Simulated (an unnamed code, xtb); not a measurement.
**Ligand exchange: BH(CH3)Cl + CHF3O → BH(CH3)(OH) + CClF3**

Species: BH(CH3)Cl, singlet; CHF3O `OC(F)(F)F`, singlet; BH(CH3)(OH), singlet; CClF3 `FC(F)(F)Cl`, singlet. The partners trade Cl for OH: B–Cl and C–OH bonds give way to B–OH and C–Cl.

Shapes, held fixed at every level: PBE0-D4/def2-TZVP. Flexible molecules stand in one conformer, not always the lowest. Programs: unnamed code, xtb 6.7.1. The zero-point and thermal change to 298 K, harmonic and unscaled (PBE0-D4/def2-TZVP), is +0.4 kJ/mol.

```json
{"level": "GFN1-xTB", "kind": "semi-empirical", "ΔH(298 K) (kJ/mol)": "+0.4", "less CCSD(T)/CBS estimate": "-6.2", "core time (sum over the molecules)": "–"}
{"level": "r2SCAN-D4/def2-TZVPP", "kind": "meta-GGA", "ΔH(298 K) (kJ/mol)": "+7.1", "less CCSD(T)/CBS estimate": "+0.5", "core time (sum over the molecules)": "19 s"}
{"level": "B3LYP-D4/def2-TZVPP", "kind": "global hybrid", "ΔH(298 K) (kJ/mol)": "+2.7", "less CCSD(T)/CBS estimate": "-3.9", "core time (sum over the molecules)": "17 s"}
{"level": "wB97X-V/def2-TZVPP", "kind": "range-separated hybrid", "ΔH(298 K) (kJ/mol)": "+8.6", "less CCSD(T)/CBS estimate": "+2.0", "core time (sum over the molecules)": "31 s"}
{"level": "B2PLYP/def2-TZVPP", "kind": "double hybrid", "ΔH(298 K) (kJ/mol)": "+5.2", "less CCSD(T)/CBS estimate": "-1.4", "core time (sum over the molecules)": "21 s"}
{"level": "MP2/def2-SVP", "kind": "perturbation theory", "ΔH(298 K) (kJ/mol)": "+17.1", "less CCSD(T)/CBS estimate": "+10.5", "core time (sum over the molecules)": "–"}
{"level": "CCSD(T)/def2-SVP", "kind": "coupled cluster or CI", "ΔH(298 K) (kJ/mol)": "+18.0", "less CCSD(T)/CBS estimate": "+11.4", "core time (sum over the molecules)": "14 s"}
{"level": "CCSD/def2-TZVPP", "kind": "coupled cluster or CI", "ΔH(298 K) (kJ/mol)": "+12.5", "less CCSD(T)/CBS estimate": "+5.9", "core time (sum over the molecules)": "–"}
{"level": "CCSD(T)/CBS estimate", "kind": "coupled cluster or CI", "ΔH(298 K) (kJ/mol)": "+6.6", "less CCSD(T)/CBS estimate": "0.0", "core time (sum over the molecules)": "3.5 min"}
```

The highest level, CCSD(T)/CBS estimate, gives ΔH(298 K) = +6.6 kJ/mol; the levels span +0.4 to +18.0. The column of differences is taken from that level and isn't an error. No measured value is set beside it here. The CBS estimate extrapolates MP2 from def2-TZVPP and def2-QZVPP and adds CCSD(T) − MP2 in the triple-zeta set, cores frozen. Core time is wall time times threads, on shared x86 and Arm servers, and rough.

Timing: wall time, on Intel Xeon 6975P-C (Granite Rapids) or Intel Xeon Platinum 8175M (Skylake/Cascade Lake), where recorded: B3LYP-D4/def2-TZVPP single point in the unnamed code (4 runs, 5 to 8 atoms), 1.6 to 2.4 s each on 2 threads; wB97X-V/def2-TZVPP single point in the unnamed code (4 runs, 5 to 8 atoms), 3.2 to 5 s each on 2 threads; PBE0-D4/def2-TZVP vibrational analysis in the unnamed code (4 runs, 5 to 8 atoms), 26 to 60 s each on 2 threads. Each time covers all that its run computed. Some hosts were shared, so the times are rough. The unnamed code was a development build.
